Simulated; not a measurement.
fcc Sr, treated with PBE (PAW).

A relaxed, unreconstructed slab of the (211) face has 12 atoms, two equal faces of 44.653 Å² each and an energy of -42528.4707 eV. A bulk cell of 6 atoms with the same orientation and in-plane k mesh has -21265.3301 eV. Energies are extrapolated to zero smearing.

Numerical settings: plane-wave cutoff 500 eV, 6×14×1 k mesh (along the axes of the cell as run), Fermi–Dirac smearing 0.1 eV, scalar-relativistic PAW data made under PBE.

Worked out: γ = (E_slab − N E_bulk per atom)/2A = [-42528.4707 − 12 × (-21265.3301/6)]/(2 × 44.653) = 0.0245 eV/Å². With 16.022 J/m² per eV/Å² this is 0.39 J/m², or 1.09 eV per surface cell and face.
